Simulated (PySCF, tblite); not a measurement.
# C4H5BO2S: Lewis adducts, part 3 of 4

tblite 0.8.0 and PySCF 2.14.0. Atoms count from 0. Earlier steps stand in the parts before.

## Step 16: Relaxing the molecule at PBE0-D3(BJ)/ma-def2-SVP

This step treats C4H5BFO2S−, `O[B-](O)(F)c1cccs1`.

Job settings and geometry (Å):

```
{"job": {"xc": "PBE0", "basis": "ma-def2-SVP", "d3": "d3bj", "grid": 1, "kind": "geom"}, "charge": -1, "multiplicity": 1}
O     -2.165900    -0.231302     1.171806
B     -1.667833     0.381284    -0.064422
O     -2.303649    -0.122089    -1.283897
C     -0.067608     0.159684    -0.152739
C      0.830873    -0.021272     0.853196
C      2.171982    -0.176890     0.430802
C      2.293394    -0.110561    -0.918898
S      0.757268     0.139973    -1.674351
H     -3.060809     0.075812     1.315723
H     -3.197605     0.215336    -1.326417
H      0.522188    -0.047201     1.883839
H      3.002770    -0.328403     1.104290
H      3.180356    -0.192061    -1.519052
F     -1.961836     1.817756     0.020324
```

What it wrote:

```text
step   0  E = -827.94993356  max force = 0.014398
step   1  E = -827.95193360  max force = 0.002544
step   2  E = -827.95204088  max force = 0.000980
step   3  E = -827.95207793  max force = 0.000547
step   4  E = -827.95025107  max force = 0.007872
step   5  E = -827.95161649  max force = 0.004221
step   6  E = -827.95203404  max force = 0.002406
step   7  E = -827.95212318  max force = 0.001141
step   8  E = -827.95226084  max force = 0.001034
step   9  E = -827.95229390  max force = 0.000491
step  10  E = -827.95235737  max force = 0.001664
step  11  E = -827.95254390  max force = 0.004940
step  12  E = -827.95201137  max force = 0.011219
step  13  E = -827.95274338  max force = 0.007398
step  14  E = -827.95323542  max force = 0.004569
step  15  E = -827.95328558  max force = 0.006631
step  16  E = -827.95373390  max force = 0.000925
step  17  E = -827.95377562  max force = 0.000602
step  18  E = -827.95384084  max force = 0.001081
step  19  E = -827.95387743  max force = 0.001750
step  20  E = -827.95390032  max force = 0.002054
step  21  E = -827.95391931  max force = 0.001469
step  22  E = -827.95393279  max force = 0.000407
optimisation converged
```

It took 6 min on 1 thread of Arm Neoverse V1, shared host; peak memory 0.78 GiB.

Step by step: (the energy doesn't fall at every step)

```
step  energy from step 0 (eV)  largest force component (eV/Å)
   0                   0.0000                          0.7404
   1                  -0.0544                          0.1308
   2                  -0.0573                          0.0504
   3                  -0.0584                          0.0281
   4                  -0.0086                          0.4048
   5                  -0.0458                          0.2171
   6                  -0.0572                          0.1237
   7                  -0.0596                          0.0587
   8                  -0.0633                          0.0532
   9                  -0.0642                          0.0252
  10                  -0.0660                          0.0856
  11                  -0.0710                          0.2540
  12                  -0.0565                          0.5769
  13                  -0.0765                          0.3804
  14                  -0.0898                          0.2349
  15                  -0.0912                          0.3410
  16                  -0.1034                          0.0476
  17                  -0.1045                          0.0310
  18                  -0.1063                          0.0556
  19                  -0.1073                          0.0900
  20                  -0.1079                          0.1056
  21                  -0.1085                          0.0755
  22                  -0.1088                          0.0209
```

Distances of close pairs at the start and the end, largest changes first:

```
  bond  before (Å)  after (Å)  change (Å)
 B1–C3       1.618      1.641      +0.023
 O0–B1       1.467      1.445      -0.022
 C5–C6       1.357      1.374      +0.017
 C3–C4       1.361      1.377      +0.017
C4–H10       1.076      1.092      +0.016
C6–H12       1.074      1.090      +0.016
C5–H11       1.080      1.094      +0.014
 C4–C5       1.415      1.426      +0.011
```

The final coordinates are the input of the step that follows.

```
                         at the end point                value
  point group (found at 0.08 Å tolerance)                   C1
rotational constants (GHz, main isotopes)  2.629, 0.989, 0.840
```

## Step 17: Single point (C₄H₅BFO₂S−): wB97X-D3(BJ)/ma-def2-SVP

Geometry: PBE0-D3(BJ)/ma-def2-SVP.

Job settings and geometry (Å):

```
{"job": {"kind": "sp", "xc": "wB97X", "basis": "ma-def2-SVP", "d3": "d3bj", "grid": 2}, "charge": -1, "multiplicity": 1}
O     -2.219809    -0.073942     1.275333
B     -1.736089     0.399846    -0.001255
O     -2.470017    -0.221420    -1.111127
C     -0.120724     0.121532    -0.073229
C      0.830817     0.097981     0.922365
C      2.163874    -0.120121     0.465629
C      2.232812    -0.265465    -0.898676
S      0.658987    -0.146346    -1.592161
H     -3.174420    -0.145444     1.197235
H     -2.605584     0.462227    -1.771241
H      0.554392     0.235350     1.970194
H      3.039136    -0.171593     1.119470
H      3.112736    -0.453725    -1.514077
F     -1.933309     1.841616    -0.142229
```

What it wrote:

```text
coarse grid: 13416 points
cycle   1  E = -828.3650811080  dE =  1.536e+00  |g| = 9.864e-01  |ddm| = 6.562e+00
cycle   2  E = -828.3922006038  dE = -2.712e-02  |g| = 1.025e+00  |ddm| = 4.072e+00
cycle   3  E = -828.5755493615  dE = -1.833e-01  |g| = 5.016e-02  |ddm| = 1.553e+00
cycle   4  E = -828.5764583806  dE = -9.090e-04  |g| = 2.620e-02  |ddm| = 5.110e-01
cycle   5  E = -828.5766236126  dE = -1.652e-04  |g| = 1.227e-02  |ddm| = 1.621e-01
cycle   6  E = -828.5766675482  dE = -4.394e-05  |g| = 2.647e-03  |ddm| = 6.246e-02
cycle   7  E = -828.5766716422  dE = -4.094e-06  |g| = 9.522e-04  |ddm| = 2.961e-02
final grid: 128672 points
cycle   8  E = -828.6871857708  dE = -3.616e-05  |g| = 6.792e-03  |ddm| = 9.542e-02
cycle   9  E = -828.6871853063  dE =  4.645e-07  |g| = 7.335e-03  |ddm| = 1.629e-02
cycle  10  E = -828.6871944461  dE = -9.140e-06  |g| = 3.997e-04  |ddm| = 8.638e-03
cycle  11  E = -828.6871945027  dE = -5.660e-08  |g| = 2.332e-04  |ddm| = 1.604e-03
cycle  12  E = -828.6871945223  dE = -1.962e-08  |g| = 5.622e-05  |ddm| = 8.579e-04
cycle  13  E = -828.6871945248  dE = -2.449e-09  |g| = 2.886e-05  |ddm| = 3.025e-04
converged SCF energy = -828.6871945248
```

It took 12 s on 1 thread of Arm Neoverse V1, shared host; peak memory 0.95 GiB.

## Step 18: Single point (F−): wB97X-D3(BJ)/ma-def2-SVP

Geometry: atom.

Job settings and geometry (Å):

```
{"job": {"kind": "sp", "xc": "wB97X", "basis": "ma-def2-SVP", "d3": "d3bj", "grid": 2}, "charge": -1, "multiplicity": 1}
F      0.000000     0.000000     0.000000
```

What it wrote:

```text
coarse grid: 1088 points
cycle   1  E = -99.6468795247  dE = -1.970e-01  |g| = 7.742e-01  |ddm| = 3.991e-01
cycle   2  E = -99.5427245317  dE =  1.042e-01  |g| = 1.192e+00  |ddm| = 1.098e+00
cycle   3  E = -99.7687874726  dE = -2.261e-01  |g| = 3.330e-02  |ddm| = 5.692e-01
cycle   4  E = -99.7689355574  dE = -1.481e-04  |g| = 1.490e-02  |ddm| = 2.511e-02
cycle   5  E = -99.7689662361  dE = -3.068e-05  |g| = 4.641e-04  |ddm| = 9.479e-03
cycle   6  E = -99.7689662681  dE = -3.194e-08  |g| = 2.772e-05  |ddm| = 3.081e-04
final grid: 11608 points
cycle   7  E = -99.7846088574  dE = -7.421e-07  |g| = 4.158e-03  |ddm| = 3.552e-03
cycle   8  E = -99.7846072639  dE =  1.594e-06  |g| = 5.282e-03  |ddm| = 4.561e-03
cycle   9  E = -99.7846116130  dE = -4.349e-06  |g| = 3.537e-05  |ddm| = 2.477e-03
cycle  10  E = -99.7846116134  dE = -3.205e-10  |g| = 2.461e-06  |ddm| = 3.692e-05
converged SCF energy = -99.7846116134
```

Run time: 0.08 s. Hardware: 1 thread of Arm Neoverse V1, shared host.

## Step 19: Single point (C₄H₅BFO₂S−): wB97X-D3(BJ)/ma-def2-SVP in dichloromethane

Geometry: PBE0-D3(BJ)/ma-def2-SVP.

Job settings and geometry (Å):

```
{"job": {"kind": "sp", "xc": "wB97X", "basis": "ma-def2-SVP", "d3": "d3bj", "grid": 2, "solvent": "dichloromethane"}, "charge": -1, "multiplicity": 1}
O     -2.219809    -0.073942     1.275333
B     -1.736089     0.399846    -0.001255
O     -2.470017    -0.221420    -1.111127
C     -0.120724     0.121532    -0.073229
C      0.830817     0.097981     0.922365
C      2.163874    -0.120121     0.465629
C      2.232812    -0.265465    -0.898676
S      0.658987    -0.146346    -1.592161
H     -3.174420    -0.145444     1.197235
H     -2.605584     0.462227    -1.771241
H      0.554392     0.235350     1.970194
H      3.039136    -0.171593     1.119470
H      3.112736    -0.453725    -1.514077
F     -1.933309     1.841616    -0.142229
```

What it wrote:

```text
final grid: 128672 points
cycle   1  E = -828.7703209258  dE = -2.469e-03  |g| = 4.229e-02  |ddm| = 9.841e-01
cycle   2  E = -828.7705244590  dE = -2.035e-04  |g| = 3.617e-02  |ddm| = 3.346e-01
cycle   3  E = -828.7708711697  dE = -3.467e-04  |g| = 5.827e-03  |ddm| = 8.125e-02
cycle   4  E = -828.7708866032  dE = -1.543e-05  |g| = 2.107e-03  |ddm| = 4.866e-02
cycle   5  E = -828.7708889037  dE = -2.300e-06  |g| = 7.756e-04  |ddm| = 1.831e-02
cycle   6  E = -828.7708891218  dE = -2.181e-07  |g| = 2.513e-04  |ddm| = 2.513e-03
cycle   7  E = -828.7708891754  dE = -5.364e-08  |g| = 1.110e-04  |ddm| = 2.192e-03
cycle   8  E = -828.7708891850  dE = -9.597e-09  |g| = 4.815e-05  |ddm| = 7.126e-04
converged SCF energy = -828.7708891850
```

Wall time 12 s (1 thread of Arm Neoverse V1, shared host); peak memory 1.1 GiB.

## Step 20: Single point (F−): wB97X-D3(BJ)/ma-def2-SVP in dichloromethane

Geometry: atom.

Job settings and geometry (Å):

```
{"job": {"kind": "sp", "xc": "wB97X", "basis": "ma-def2-SVP", "d3": "d3bj", "grid": 2, "solvent": "dichloromethane"}, "charge": -1, "multiplicity": 1}
F      0.000000     0.000000     0.000000
```

What it wrote:

```text
final grid: 11608 points
cycle   1  E = -99.9119954606  dE = -1.845e-04  |g| = 1.813e-02  |ddm| = 4.365e-02
cycle   2  E = -99.9119786716  dE =  1.679e-05  |g| = 1.981e-02  |ddm| = 1.652e-02
cycle   3  E = -99.9120409983  dE = -6.233e-05  |g| = 1.546e-03  |ddm| = 1.013e-02
cycle   4  E = -99.9120413358  dE = -3.375e-07  |g| = 1.779e-05  |ddm| = 8.029e-04
cycle   5  E = -99.9120413359  dE = -1.392e-10  |g| = 1.284e-07  |ddm| = 3.042e-05
converged SCF energy = -99.9120413359
```

It took 0.08 s on 1 thread of Arm Neoverse V1, shared host.

## Step 21: Relaxing the molecule with GFN2-xTB

This step treats C4H5BBrO2S−, `O[B-](O)(Br)c1cccs1`.

Job settings and geometry (Å):

```
{"job": {"kind": "relax", "xc": "GFN2-xTB", "basis": "xTB"}, "charge": -1, "multiplicity": 1}
O     -2.184100     0.021000     1.165000
B     -1.647100     0.086300    -0.098000
O     -2.330700     0.177200    -1.235200
C     -0.092400     0.025200    -0.184200
C      0.814400    -0.085700     0.885100
C      2.158100    -0.121400     0.436500
C      2.277900    -0.050100    -0.934800
S      0.755800     0.059900    -1.671500
H     -3.150000     0.064200     1.202200
H     -3.313500     0.216800    -1.150400
H      0.494400    -0.125300     1.910900
H      3.019400    -0.199100     1.114300
H      3.176600    -0.065100    -1.506500
Br    -1.652300     2.217600    -0.097300
```

What it wrote:

```text
step      E/eV     max force
  0    -764.03436    5.727
  1    -764.87992    2.997
  2    -765.39016    1.404
  3    -765.55999    1.280
  4    -765.63016    0.980
  5    -765.66862    0.385
  6    -765.67800    0.251
  7    -765.68155    0.184
  8    -765.68506    0.188
  9    -765.68833    0.153
 10    -765.69115    0.141
 11    -765.69297    0.126
 12    -765.69447    0.102
 13    -765.69603    0.108
 14    -765.69755    0.132
 15    -765.69878    0.105
 16    -765.69984    0.104
 17    -765.70104    0.106
 18    -765.70259    0.154
 19    -765.70436    0.159
 20    -765.70611    0.127
 21    -765.70775    0.140
 22    -765.70936    0.120
 23    -765.71099    0.132
 24    -765.71267    0.114
 25    -765.71435    0.095
 26    -765.71584    0.091
 27    -765.71690    0.077
 28    -765.71747    0.059
 29    -765.71778    0.048
 30    -765.71804    0.047
 31    -765.71832    0.048
 32    -765.71859    0.044
 33    -765.71879    0.031
 34    -765.71891    0.026
 35    -765.71899    0.023
 36    -765.71906    0.023
 37    -765.71915    0.024
 38    -765.71927    0.030
 39    -765.71941    0.034
 40    -765.71955    0.029
 41    -765.71965    0.026
 42    -765.71972    0.026
 43    -765.71977    0.024
 44    -765.71984    0.022
 45    -765.71993    0.031
 46    -765.72006    0.041
 47    -765.72021    0.038
 48    -765.72033    0.031
 49    -765.72042    0.023
 50    -765.72049    0.029
 51    -765.72056    0.033
 52    -765.72064    0.029
 53    -765.72071    0.022
 54    -765.72077    0.020
 55    -765.72082    0.021
 56    -765.72088    0.022
 57    -765.72096    0.024
 58    -765.72105    0.026
 59    -765.72118    0.030
 60    -765.72135    0.041
 61    -765.72162    0.048
 62    -765.72205    0.068
 63    -765.72260    0.069
 64    -765.72305    0.051
 65    -765.72328    0.041
 66    -765.72345    0.038
 67    -765.72369    0.049
 68    -765.72390    0.033
 69    -765.72407    0.033
 70    -765.72416    0.029
 71    -765.72424    0.025
 72    -765.72430    0.027
 73    -765.72448    0.029
 74    -765.72459    0.029
 75    -765.72475    0.027
 76    -765.72486    0.027
 77    -765.72494    0.026
 78    -765.72500    0.026
 79    -765.72507    0.026
 80    -765.72521    0.031
 81    -765.72538    0.032
 82    -765.72554    0.031
 83    -765.72563    0.026
 84    -765.72569    0.024
 85    -765.72574    0.022
 86    -765.72586    0.021
 87    -765.72598    0.027
 88    -765.72607    0.014
 89    -765.72610    0.016
 90    -765.72612    0.010
 91    -765.72614    0.011
 92    -765.72618    0.011
 93    -765.72620    0.012
 94    -765.72623    0.008
```

Relaxation path: (not every step is listed)

```
step  energy from step 0 (eV)  largest force (eV/Å)
   0                   0.0000                5.7269
   1                  -0.8456                2.9970
   2                  -1.3558                1.4038
   3                  -1.5256                1.2804
   4                  -1.5958                0.9803
   5                  -1.6343                0.3848
   6                  -1.6436                0.2507
   7                  -1.6472                0.1839
   8                  -1.6507                0.1883
  16                  -1.6655                0.1036
  24                  -1.6783                0.1136
  32                  -1.6842                0.0444
  40                  -1.6852                0.0292
  48                  -1.6860                0.0310
  56                  -1.6865                0.0217
  64                  -1.6887                0.0511
  72                  -1.6899                0.0275
  80                  -1.6908                0.0307
  88                  -1.6917                0.0142
  89                  -1.6917                0.0164
  90                  -1.6918                0.0105
  91                  -1.6918                0.0109
  92                  -1.6918                0.0114
  93                  -1.6918                0.0121
  94                  -1.6919                0.0075
```

Close pairs (by a distance rule), those that changed most:

```
   bond  before (Å)  after (Å)  change (Å)
B1–Br13       2.131      2.264      +0.133
  B1–O2       1.330      1.418      +0.088
  O0–B1       1.374      1.423      +0.049
  C3–C4       1.406      1.362      -0.044
  B1–C3       1.558      1.592      +0.034
  C6–S7       1.695      1.727      +0.032
  O2–H9       0.987      0.957      -0.030
  C3–S7       1.713      1.735      +0.023
```

The end geometry stands in the next job.

## Step 22: Vibrational analysis with GFN2-xTB

Job settings and geometry (Å):

```
{"job": {"kind": "ir", "xc": "GFN2-xTB", "basis": "xTB"}, "charge": -1, "multiplicity": 1}
O     -2.217013    -0.382687     1.016698
B     -1.643174     0.326343    -0.075397
O     -2.273668     0.225403    -1.341533
C     -0.066451     0.123162    -0.157545
C      0.858909     0.166802     0.841034
C      2.186461    -0.070688     0.419132
C      2.268417    -0.298190    -0.915610
S      0.715647    -0.223085    -1.667471
H     -3.165586    -0.260461     1.066774
H     -3.225549     0.309726    -1.292339
H      0.585474     0.374590     1.861436
H      3.037602    -0.069141     1.081995
H      3.138359    -0.501591    -1.510957
Br    -1.873054     2.501330     0.509857
```

What it wrote:

```text
mode    cm-1     km/mol
  1      11.7      0.67
  2      68.0      1.52
  3     101.5      2.93
  4     158.0      3.59
  5     200.0     17.51
  6     211.0      0.56
  7     282.4      8.35
  8     287.1     10.94
  9     344.2     29.41
 10     375.3     60.29
 11     447.7    132.73
 12     502.0    152.01
 13     521.1     44.86
 14     569.7     44.83
 15     642.8      8.15
 16     718.5      8.36
 17     731.6      5.61
 18     806.7      3.22
 19     824.8    136.83
 20     842.7      7.04
 21     845.8     75.25
 22     955.1    120.92
 23     984.4     70.44
 24    1011.3    315.33
 25    1074.8      4.63
 26    1088.1     19.24
 27    1180.3     46.37
 28    1199.7     89.39
 29    1330.5      8.40
 30    1459.8      9.39
 31    1553.5     13.42
 32    3075.2     82.49
 33    3115.6     50.13
 34    3129.6     42.17
 35    3623.1      4.45
 36    3634.8      4.54
ZPE 226.743  H(298)-E 256.320  G(298)-E 130.252 kJ/mol  S 422.84 J/(mol K)
```

Which atoms move in the most intense modes:

```
cm⁻¹  km/mol                               atoms
 448   132.7  C3 20 %, C6 17 %, C5 11 %, O0 11 %
 502   152.0  B1 26 %, O2 14 %, C5 14 %, O0 14 %
 825   136.8  C6 19 %, O0 19 %, B1 16 %, O2 13 %
 846    75.2                    C6 37 %, S7 10 %
 955   120.9                    H9 55 %, H8 32 %
1011   315.3           B1 68 %, O2 13 %, O0 12 %
1200    89.4         H11 22 %, B1 22 %, H10 18 %
3075    82.5                            H11 89 %
```

(Continued in part 4 of 4.)
